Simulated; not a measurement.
# PHS (singlet): the correlation ladder at distance P1–S2 = 2.754 Å, cc-pVDZ

One table from this session's results is given with a row withheld; the runs are named, their logs left out.

Program: an electronic-structure code, Gaussian basis. Level of theory: cc-pVDZ, core rule «outside noble gas», up to 10 orbitals frozen. These are calculated values, not measurements.

Plan: UHF; CCSD(T) on RHF; CCSD(T) on UHF; BCCD(T) on RHF; CISD; CCSDT(Q) on RHF; CCSDT(Q) on UHF; CASSCF and MRCISD+Q, 2 electrons in 2 orbitals; CASSCF and NEVPT2, 2 electrons in 2 orbitals; CASSCF and MRCISD+Q, 12 electrons in 9 orbitals; CASSCF and NEVPT2, 12 electrons in 9 orbitals.

30 further runs of the same task are left out: 2 for a mislabelled method, 2 for a known fault of the program, 22 that didn't finish, 4 set aside as unsound or not needed.

**The geometry**

The geometry derives from a PBE0/def2-TZVP stationary point (not a proven minimum). One bond is set to the value named and the two fragments are kept rigid.

3 atoms, charge 0, spin multiplicity 1.

Atoms are counted from 1 here; the program's logs count them from 0.

Bond lengths: S2–H3 1.372 Å.

As a file:

```mol
HPS
  3D, bonds by distance, orders not assigned

  3  1  0  0  0  0  0  0  0  0999 V2000
    0.0000    0.0611    1.4273 P   0  0
    0.0000   -0.0965   -1.3222 S   0  0
    0.0000    1.1916   -1.7959 H   0  0
  2  3  8  0
M  END
```

Set-up of the first run:

Input file in.yaml:

```yaml
crystal:
  periodic: [false, false, false]
  atoms:
    - {symbol: P, position_ang: [0.000000, 0.061134, 1.427255]}
    - {symbol: S, position_ang: [0.000000, -0.096510, -1.322230]}
    - {symbol: H, position_ang: [0.000000, 1.191578, -1.795885]}
basis:
  gaussian: {orbitals: cc-pVDZ}
magnetization: {spin_polarized: true, initial_magnetization: 0}
hamiltonian: {xc: hf}
output: {orbitals: {seedname: orbitals}}
```

Run with:

```console
$ dft run in.yaml --threads 1 --pin off --events-out ev --progress --plain --max-ram 2393MiB
```

Among the steps run: UHF; CCSD(T) on RHF; CCSD(T) on UHF; BCCD(T) on RHF; CISD; CCSDT(Q) on RHF; CCSDT(Q) on UHF; CASSCF and MRCISD+Q, 2 electrons in 2 orbitals; CASSCF and NEVPT2, 2 electrons in 2 orbitals; CASSCF and MRCISD+Q, 12 electrons in 9 orbitals; CASSCF and NEVPT2, 12 electrons in 9 orbitals.

One table of the session follows, with a row left open; its other results are not shown here.

| method | from RCCSDT(Q) (meV) |
| --- | --- |
| RHF | ? |
| UHF | +6347.6 |
| RMP2 | +1810.1 |
| UMP2 | +1329.3 |
| CISD | +1452.7 |
| RCCSD | +604.1 |
| UCCSD | -256.6 |
| RCCSD(T) | +216.4 |
| UCCSD(T) | -643.3 |
| BCCD(T) | +224.1 |
| RCCSDT | +107.7 |
| UCCSDT | -1066.3 |
| RCCSDT(Q) | 0 |
| UCCSDT(Q) | -1197.9 |
| CASSCF valence | +5837.3 |
| NEVPT2 valence | +1360.4 |
| MRCISD valence | +577.5 |
| MRCISD+Q valence | +52.1 |

Q: Estimate the row for RHF from the others.

As computed: from RCCSDT(Q) (meV): +8051.3. In the column «from RCCSDT(Q) (meV)» it is the highest.

Left out of the table: CASSCF pair, NEVPT2 pair, MRCISD pair, MRCISD+Q pair (the active space lost an orbital or holds another state than full CI finds).

To keep in mind: The determinant is far from a pure spin state, so its energy mixes those of several spin states (harmless only where they are near-degenerate, as at dissociation). The program flags UCCSD(T), UCCSDT(Q) as in doubt, so those rows may rest on another solution; read them beside their warnings. Warnings: restricted reference is unstable; spin contamination; large T1 diagnostic. Restricted and unrestricted rows rest on different reference determinants; where their highest levels disagree by more than a few hundredths of an eV, they describe different states and don't form one ladder. Warnings in the runs' records: passed over end, large orbital response.

Run times: 11 timed runs behind this (inputs of 3 atoms) needed 0.72 to 36 s of wall time each (median 2.4 s), on one thread of Intel Xeon 6975P-C. Among them: BCCD(T)/cc-pVDZ, 1.2 s; CCSD(T)/cc-pVDZ (2 runs), 1.4 to 16 s each; CCSDT(Q)/cc-pVDZ (2 runs), 3.5 to 36 s each. The times give a sense of scale, and aren't a controlled comparison. The hosts were shared, and the program was a development build.
